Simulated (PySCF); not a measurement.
**One shape, several levels: C4H9Cl (2-chloro-2-methylpropane)**

Wanted: a comparison of 6 runs (HF/STO-3G, PBE/6-31G, B3LYP/6-31G*, BP86/pcseg-1, PBE0/def2-SVP) of C4H9Cl (2-chloro-2-methylpropane). Input form: a Python script.

Program for the calculation: PySCF 2.14.0.

## 1. The structure to begin with

C4H9Cl: 14 atoms, total charge 0, spin state singlet. SMILES: `CC(C)(C)Cl`. The shape is that of a PBE0-D4/def2-TZVP optimisation.

Bond lengths: C1–C2 1.516 Å, C2–C3 1.516 Å, C2–C4 1.516 Å, C2–Cl5 1.821 Å, C1–H6 1.091 Å, C1–H7 1.091 Å, C1–H8 1.094 Å, C3–H9 1.091 Å, C3–H10 1.091 Å, C3–H11 1.094 Å, C4–H12 1.094 Å, C4–H13 1.091 Å, C4–H14 1.091 Å. Some angles: C1–C2–C3 111.5°, C1–C2–C4 111.5°, C1–C2–Cl5 107.3°, C3–C2–C4 111.5°, C3–C2–Cl5 107.3°, C4–C2–Cl5 107.3°, C2–C1–H6 111.0°, C2–C1–H7 111.0°, C2–C1–H8 109.4°, C2–C3–H9 111.0°.

## 2. Energy and forces at HF/STO-3G (run 1)

run.py reads:

```python
from pyscf import gto, scf

mol = gto.M(
    atom='''
C     -2.505607     1.040767     0.409107
C      0.224651     0.518579    -0.283232
C      1.829935     0.055199     2.043720
C      0.441043    -1.637429    -2.157047
Cl     1.447889     3.341886    -1.825343
H     -2.646467     2.644332     1.696880
H     -3.627594     1.449477    -1.271294
H     -3.307229    -0.620851     1.342972
H      1.723430     1.651772     3.343417
H      3.804434    -0.241394     1.530810
H      1.147725    -1.632950     3.023675
H     -0.277374    -3.373161    -1.292913
H      2.404658    -1.945265    -2.703934
H     -0.659496    -1.250961    -3.856799
''',
    basis='sto-3g',
    max_memory=1860,
    verbose=3,
    charge=0,
    unit='bohr',
    spin=0,
)

hf = scf.RHF(mol)
hf.conv_tol = 1e-10
hf.kernel()
if not hf.converged:
    hf = hf.newton().run(hf.mo_coeff, hf.mo_occ)

e_tot = hf.e_tot
print('E = %.10f Eh' % e_tot)
grad = hf.nuc_grad_method().kernel()
dip = hf.dip_moment()
pop, q = hf.mulliken_pop()
```

On the command line:

```console
$ OMP_NUM_THREADS=1 python run.py
```

The program printed:

```text
converged SCF energy = -609.468780561654
[... 9 lines left out ...]
Dipole moment(X, Y, Z, Debye): -0.96115, -2.21847,  1.21176
[... 53 lines left out ...]
charge of   13H =      0.07390
```

It took 2.8 s on 1 thread of Arm Neoverse V1, shared host; peak memory 0.12 GiB.

## 3. Energy and forces at PBE/6-31G (run 2)

input.py reads:

```python
# CC(C)(C)Cl
from pyscf import gto, dft

molecule = gto.M(
    atom='''
C     -1.325910     0.550750     0.216490
C      0.118880     0.274420    -0.149880
C      0.968360     0.029210     1.081490
C      0.233390    -0.866490    -1.141460
Cl     0.766190     1.768450    -0.965930
H     -1.400450     1.399320     0.897950
H     -1.919640     0.767030    -0.672740
H     -1.750110    -0.328540     0.710670
H      0.912000     0.874080     1.769260
H      2.013220    -0.127740     0.810070
H      0.607350    -0.864120     1.600060
H     -0.146780    -1.785000    -0.684180
H      1.272490    -1.029390    -1.430860
H     -0.348990    -0.661980    -2.040930
''',
    spin=0,
    charge=0,
    max_memory=1860,
    verbose=4,
    basis='6-31g',
)

mf = dft.RKS(molecule, xc='pbe')
mf.grids.level = 5
mf.conv_tol = 1e-10
mf.kernel()
if not mf.converged:
    mf = mf.newton().run(mf.mo_coeff, mf.mo_occ)

etot = mf.e_tot
print('E(%s) = %.9f' % ('PBE', etot))
grad = mf.nuc_grad_method().kernel()
dip = mf.dip_moment()
pop, q = mf.mulliken_pop()
```

On the command line:

```console
$ OMP_NUM_THREADS=1 python input.py
```

The program printed:

```text
PySCF version 2.14.0

[... 83 lines left out ...]
converged SCF energy = -617.569864088395
[... 13 lines left out ...]
Dipole moment(X, Y, Z, Debye): -0.87098, -2.01042,  1.09813
[... 82 lines left out ...]
charge of   13H =      0.17006
```

Wall time 33 s (1 thread of Arm Neoverse V1, shared host); peak memory 0.68 GiB.

Runs 3 to 4 aren't shown in full; the table further down has their settings and results.

## 4. Energy and forces at BP86/pcseg-1 (run 5)

run.py reads:

```python
# CC(C)(C)Cl
import pyscf.grad
from pyscf import gto, dft

mol = gto.M(
    atom='''
C     -1.325910     0.550750     0.216490
C      0.118880     0.274420    -0.149880
C      0.968360     0.029210     1.081490
C      0.233390    -0.866490    -1.141460
Cl     0.766190     1.768450    -0.965930
H     -1.400450     1.399320     0.897950
H     -1.919640     0.767030    -0.672740
H     -1.750110    -0.328540     0.710670
H      0.912000     0.874080     1.769260
H      2.013220    -0.127740     0.810070
H      0.607350    -0.864120     1.600060
H     -0.146780    -1.785000    -0.684180
H      1.272490    -1.029390    -1.430860
H     -0.348990    -0.661980    -2.040930
''',
    max_memory=1860,
    verbose=4,
    basis='pcseg-1',
    charge=0,
)

mf = dft.RKS(mol)
mf.xc = 'bp86'
mf.conv_tol = 1e-10
mf.grids.level = 5
mf.kernel()
if not mf.converged:
    mf = mf.newton().run(mf.mo_coeff, mf.mo_occ)

e_final = mf.e_tot
print('E = %.10f Eh' % e_final)
grad = mf.Gradients().kernel()
dip = mf.dip_moment()
pop, q = mf.mulliken_pop()
```

On the command line:

```console
$ OMP_NUM_THREADS=1 python run.py
```

The program printed:

```text
PySCF version 2.14.0

[... 83 lines left out ...]
converged SCF energy = -618.05119890535
[... 13 lines left out ...]
Dipole moment(X, Y, Z, Debye): -0.81979, -1.89224,  1.03357
[... 134 lines left out ...]
charge of   13H =      0.11460
```

It took 73 s on 1 thread of Arm Neoverse V1, shared host; peak memory 1.3 GiB.

## 5. Energy and gradient at PBE0/def2-SVP (run 6)

job.py reads:

```python
from pyscf import gto, dft

mol = gto.Mole()
mol.atom = '''
C     -1.325910     0.550750     0.216490
C      0.118880     0.274420    -0.149880
C      0.968360     0.029210     1.081490
C      0.233390    -0.866490    -1.141460
Cl     0.766190     1.768450    -0.965930
H     -1.400450     1.399320     0.897950
H     -1.919640     0.767030    -0.672740
H     -1.750110    -0.328540     0.710670
H      0.912000     0.874080     1.769260
H      2.013220    -0.127740     0.810070
H      0.607350    -0.864120     1.600060
H     -0.146780    -1.785000    -0.684180
H      1.272490    -1.029390    -1.430860
H     -0.348990    -0.661980    -2.040930
'''
mol.basis = 'def2-svp'
mol.charge = 0
mol.verbose = 3
mol.max_memory = 1860
mol.build()

mf = dft.RKS(mol, xc='pbe0')
mf.conv_tol = 1e-10
mf.grids.level = 5
mf.kernel()
if not mf.converged:
    mf = mf.newton().run(mf.mo_coeff, mf.mo_occ)

e_final = mf.e_tot
print('E = %.10f Eh' % e_final)
grad = mf.nuc_grad_method().kernel()
mf.analyze()
```

On the command line:

```console
$ OMP_NUM_THREADS=1 python job.py
```

The program printed:

```text
converged SCF energy = -617.452867112416
[... 28 lines left out ...]
MO #19  energy= -0.415516888421561 occ= 2
[... 19 lines left out ...]
MO #39  energy= 0.392198072745192  occ= 0
[... 19 lines left out ...]
MO #59  energy= 0.737692486809073  occ= 0
[... 19 lines left out ...]
MO #79  energy= 1.54595406577807   occ= 0
[... 19 lines left out ...]
MO #99  energy= 2.21252445983074   occ= 0
[... 19 lines left out ...]
MO #119 energy= 3.07629480404554   occ= 0
[... 15 lines left out ...]
Dipole moment(X, Y, Z, Debye): -0.73260, -1.69093,  0.92361
```

It took 71 s on 1 thread of Arm Neoverse V1, shared host; peak memory 1.3 GiB.

## 6. Overview of the runs

| run | level | integration grid | Cartesian functions | energy (Eh) | dipole moment (D) | HOMO energy (eV) | LUMO energy (eV) | wall time |
| --- | --- | --- | --- | --- | --- | --- | --- | --- |
| 1 | HF/STO-3G | – | no | -609.468781 | 2.70 | -9.86 | 9.62 | 2.8 s |
| 2 | PBE/6-31G | 5 | no | -617.569864 | 2.45 | -6.65 | 0.10 | 33 s |
| 3 | B3LYP/6-31G* (spherical functions) | 5 | no | -618.052549 | 2.28 | -7.79 | 0.86 | 49 s |
| 4 | B3LYP/6-31G* (Cartesian functions) | 5 | yes | -618.058662 | 2.28 | -7.79 | 0.85 | 54 s |
| 5 | BP86/pcseg-1 | 5 | no | -618.051199 | 2.31 | -6.96 | -0.38 | 73 s |
| 6 | PBE0/def2-SVP | 5 | no | -617.452867 | 2.06 | -8.02 | 1.22 | 71 s |

## 7. What came out

```
                       quantity          value
            run 6: total energy  -617.45287 Eh
           run 6: dipole moment         2.06 D
             run 6: HOMO energy       -8.02 eV
             run 6: LUMO energy        1.22 eV
           run 6: HOMO–LUMO gap        9.24 eV
run 6: largest force on an atom     0.298 eV/Å
```

The dipole moment (its size) runs from 2.06 D (PBE0/def2-SVP) to 2.70 D (HF/STO-3G). The two ends differ in method and basis. The HOMO–LUMO gap runs from 6.58 eV (BP86/pcseg-1) to 19.48 eV (HF/STO-3G). Totals of different functionals can't be ranked against each other. In run 1 the basis is minimal, so the values are rough. All runs together took 4.7 min, the longest 73 s.
